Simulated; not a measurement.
A made-up structure of C₃H₃F, singlet:

```xyz
7
angstrom
F -1.5457 -0.9612 0.0154
C -0.5273 -0.1372 -0.4406
C 0.1771 0.6966 0.5275
C 0.8189 -0.3427 0.0829
H -0.7588 0.1565 -1.4612
H 0.1391 1.5550 1.1776
H -0.0804 -1.0937 -0.5347
```

It is relaxed with PBE-D4/def2-SVP and then PBE0-D4/def2-TZVP. Atoms count as bonded within 1.22 times the sum of their covalent radii (H–H: 0.88 Å). The end point is not checked to be a true minimum.

(1) Does its bonding change? (Judge from chemistry; the calculation decides.)

Answers

(1) Computed: Yes. Formed: C4–H7; broken: C2–H7.

Where it ends: The first stage lowers the energy by 4.22 eV in 17 steps. It ends as C₃H₃F (FC1C=C1):
```xyz
7
angstrom
F -1.9261 -0.7105 0.1021
C -0.8518 -0.0334 -0.4557
C 0.1110 0.5987 0.4400
C 0.4968 -0.4959 -0.1457
H -1.1652 0.3696 -1.4153
H 0.3110 1.4005 1.1313
H 1.2471 -1.2556 -0.2900
```

For scale, one of the runs: PBE0-D4/def2-TZVP relaxation, 142 basis functions, launched by `dft run in.yaml --threads 2 --pin off --events-out ev --progress --plain --max-ram 4352MiB`. Hardware: 2 CPU threads of an Arm Neoverse V1, shared host. Wall time about 14 s.
